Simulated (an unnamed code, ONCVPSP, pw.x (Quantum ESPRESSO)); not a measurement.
What a changed setting does to a pw.x run (bcc Cm)

Potential: optimised norm-conserving Vanderbilt (ONCV), ONCVPSP 4.0.1.1 (patched build), PBE; core [Xe] 4f14 5d10, reference 5f7 6s2 6p6 6d1 7s2; waves: 6s+7s: rc 2.60 bohr, ncon 4, nbas 7, qcut 5.2 1/bohr, 2 projectors; 6p: rc 2.40 bohr, ncon 5, nbas 10, qcut 7.2 1/bohr, 2 projectors, debl 3.3 Ha; 6d: rc 3.60 bohr, ncon 4, nbas 8, qcut 5 1/bohr, 1 projector; 5f: rc 1.60 bohr, ncon 4, nbas 9, qcut 9.9 1/bohr, 2 projectors, debl 2 Ha; local part: polynomial inside 1.45 bohr (lpopt 5, dvloc0 3 Ha); core correction: Teter function fitted to the true core (icmod 2), fcfact 0.6.

The reference run (k-mesh 12³, cutoffs 110/440 Ry, Fermi–Dirac 0.01 Ry, mixing_beta 0.4, conv_thr 1e-9, no spin) gives -12.40 GPa at 29.973 Å³/atom, where all-electron LAPW gives -12.09 GPa. This run, with its own iteration cap, changes degauss to 0.002.

```
&control
  calculation='scf', prefix='x', pseudo_dir='./', outdir='./tmp', tstress=.true., disk_io='none'
/
&system
  ibrav=0, nat=1, ntyp=1, ecutwfc=110, ecutrho=440, nbnd=17,
  occupations='smearing', smearing='fd', degauss=0.002
/
&electrons
  conv_thr=1e-09, mixing_beta=0.4, electron_maxstep=60
/
ATOMIC_SPECIES
Cm 1.0 Cm.UPF
CELL_PARAMETERS angstrom
  -1.95684641 1.95684641 1.95684641
  1.95684641 -1.95684641 1.95684641
  1.95684641 1.95684641 -1.95684641
ATOMIC_POSITIONS crystal
Cm 0.0000 0.0000 0.0000
K_POINTS automatic
12 12 12 0 0 0
```

```bash
pw.x < Cm.scf.in > Cm.scf.out
```

Question: How does the run end?

Answer: It converges in 10 iterations; the free energy moves by +426.9 meV/atom and the pressure by -3.57 GPa. In a metal, with Fermi–Dirac smearing, F lies below its zero-width value by a term in the square of the width.

```
Message from routine setup:
     using ibrav=0 with symmetry is DISCOURAGED, use correct ibrav instead
     lattice parameter (alat)  =       6.4050  a.u.
     unit-cell volume          =     202.2678 (a.u.)^3
     number of electrons       =        18.00
     number of Kohn-Sham states=           17
     kinetic-energy cutoff     =     110.0000  Ry
     charge density cutoff     =     440.0000  Ry
     scf convergence threshold =      1.0E-09
     Exchange-correlation= PBE
     number of k points=    72  Fermi-Dirac smearing, width (Ry)=  0.0020
     iteration #  1     ecut=   110.00 Ry     beta= 0.40
     total energy              =    -236.20045928 Ry
     estimated scf accuracy    <       0.02342582 Ry
     iteration #  2     ecut=   110.00 Ry     beta= 0.40
     total energy              =    -236.19954770 Ry
     estimated scf accuracy    <       0.10264619 Ry
     iteration #  3     ecut=   110.00 Ry     beta= 0.40
     total energy              =    -236.20981795 Ry
     estimated scf accuracy    <       0.00098524 Ry
     iteration #  4     ecut=   110.00 Ry     beta= 0.40
     total energy              =    -236.20996019 Ry
     estimated scf accuracy    <       0.00039087 Ry
     iteration #  5     ecut=   110.00 Ry     beta= 0.40
     total energy              =    -236.20999866 Ry
     estimated scf accuracy    <       0.00004438 Ry
     iteration #  6     ecut=   110.00 Ry     beta= 0.40
     total energy              =    -236.21000416 Ry
     estimated scf accuracy    <       0.00000432 Ry
     iteration #  7     ecut=   110.00 Ry     beta= 0.40
     total energy              =    -236.21000476 Ry
     estimated scf accuracy    <       0.00000029 Ry
     iteration #  8     ecut=   110.00 Ry     beta= 0.40
     total energy              =    -236.21000476 Ry
     estimated scf accuracy    <       0.00000004 Ry
     iteration #  9     ecut=   110.00 Ry     beta= 0.40
     total energy              =    -236.21000477 Ry
     estimated scf accuracy    <          2.9E-09 Ry
     iteration # 10     ecut=   110.00 Ry     beta= 0.40
     the Fermi energy is    15.4780 ev
!    total energy              =    -236.21000477 Ry
     estimated scf accuracy    <          6.1E-10 Ry
     smearing contrib. (-TS)   =      -0.00260891 Ry
     The total energy is F=E-TS. E is the sum of the following terms:
     one-electron contribution =     -49.34021765 Ry
     hartree contribution      =      42.69536097 Ry
     xc contribution           =     -70.13280454 Ry
     ewald contribution        =    -159.42973464 Ry
     convergence has been achieved in  10 iterations
          total   stress  (Ry/bohr**3)                   (kbar)     P=     -159.74
     Message from routine punch:
     Nothing written, as per user request (disk_io='none')
```

The run took about 2.8 min on one core of a shared host (Neoverse-N1, 64 threads, 124 GiB, load 58).

The version of Quantum ESPRESSO was 7.5.
